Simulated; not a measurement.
`FCCCCl` + `C=N` → `N=CCCl` + `CCF`  (formal exchange of groups at a C–C bond)

Computed with an electronic-structure code on PBE0-D4/def2-TZVP structures; ΔE is electronic, products minus reactants. CBS: MP2 limit from def2 TZ/QZ plus the TZ coupled-cluster correction, frozen cores. This one scheme is used for every species. DFT in def2-TZVPP. B3LYP here is the variant with VWN-RPA as its local correlation; programs differ in this. Each species was taken in one conformer, which may not be the lowest.

`FCCCCl`:

Cartesian coordinates in Å:
```
F -1.623 0.089 1.186
C -0.244 -0.039 1.261
C 0.289 -0.579 -0.041
C 0.021 0.317 -1.229
Cl 0.906 1.865 -1.106
H -0.018 -0.718 2.087
H 0.169 0.949 1.481
H -0.177 -1.551 -0.240
H 1.365 -0.750 0.063
H 0.346 -0.150 -2.157
H -1.036 0.567 -1.305
```

`C=N`:

Cartesian coordinates in Å:
```
C 0.214 -0.065 0.320
N 0.028 0.440 -0.821
H -0.511 -0.687 0.856
H 1.162 0.120 0.828
H -0.894 0.192 -1.183
```

`N=CCCl`:

Z-matrix (Å, degrees):
```
C
C 1 1.501
Cl 1 1.769 2 113.6
H 1 1.092 2 109.8 3 -120.8
H 1 1.092 2 109.8 3 120.8
N 2 1.256 1 128.8 3 -0.0
H 2 1.096 1 112.8 3 -180.0
H 6 1.024 2 110.2 1 0.0
```

`CCF`:

Z-matrix (Å, degrees):
```
C
C 1 1.504
H 1 1.092 2 110.8
H 1 1.093 2 109.9 3 119.7
H 1 1.091 2 110.8 3 -120.6
F 2 1.386 1 110.1 3 60.3
H 2 1.094 1 111.6 3 179.4
H 2 1.094 1 111.6 3 -58.8
```

```csv
level,ΔE (kJ/mol),difference from CCSD(T)/CBS
r2SCAN-D4,-21.6,-7.2
B3LYP-D4,-18.3,-3.9
ωB97X-V,-16.0,-1.6
B2PLYP,-18.4,-4.0
PBE,-23.7,-9.3
PBE0,-21.8,-7.4
B3LYP,-20.7,-6.3
HF/def2-TZVPP,-14.2,0.2
MP2/def2-TZVPP,-15.9,-1.5
SCS-MP2/def2-TZVPP,-14.2,0.2
CCSD/def2-TZVPP,-13.4,1.0
MP2/def2-QZVPP,-16.1,-1.7
SCS-MP2/def2-QZVPP,-14.4,0.0
HF/CBS(def2),-14.3,0.1
MP2/CBS(def2),-16.3,-1.9
CCSD/CBS(def2),-13.8,0.6
CCSD(T)/CBS,-14.4,0
```

Largest T1 diagnostic among the species: 0.012.

CCSD(T)/CBS has its own doubt, a few kJ/mol and more with outer-core shells, so smaller differences from it don't rank the levels.

Wall-clock times of runs on species here (5 to 11 atoms): PBE0-D4/def2-TZVPP single point (4 runs), 0.8 to 2.6 s each on 2 to 4 threads; r2SCAN-D4/def2-TZVPP single point (4 runs), 2.2 to 4.7 s each on 2 to 4 threads; wB97X-V/def2-TZVPP single point (4 runs), 3 to 7.5 s each on 2 to 4 threads; MP2/def2-QZVPP single point (3 runs), 10 to 26 s each on 2 to 4 threads; CCSD(T)/def2-QZVPP single point, 21 s on 2 threads; CCSD(T)/def2-TZVPP single point (4 runs), 2.5 s to 2.4 min each on 2 to 4 threads. They ran on Arm Neoverse V1 or Arm Neoverse V2 (where recorded). Some hosts were shared with other jobs. The program was a development build.
